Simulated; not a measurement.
S2, SMILES `S=S` (charge 0, multiplicity 3).

Cartesian coordinates (Å):
```xyz
2

S      0.9518     0.0000     0.0000
S     -0.9518     0.0000     0.0000
```
Charge 0, spin multiplicity 3.

Frozen-core energies in cc-pVDZ from the program at a geometry from B3LYP-D3(BJ)/def2-TZVP; the HF reference has <S^2> = 2.03 and the T1 diagnostic is 0.014.

```
level  energy (Ha)
-----  -----------
HF      -795.06055
MP2     -795.29895
CCSD    -795.32092
```

Task: Estimate the energies of CCSD(T), CCSDT, CCSDT(Q) and CCSDTQ, and give each level's difference from CCSDTQ.

Result: 
```csv
level,energy (Ha),difference from CCSDTQ (mHa)
MP2,-795.29895,33.46
CCSD,-795.32092,11.49
CCSD(T),-795.33068,1.73
CCSDT,-795.33143,0.98
CCSDT(Q),-795.33244,-0.04
CCSDTQ,-795.33241,0.00
```
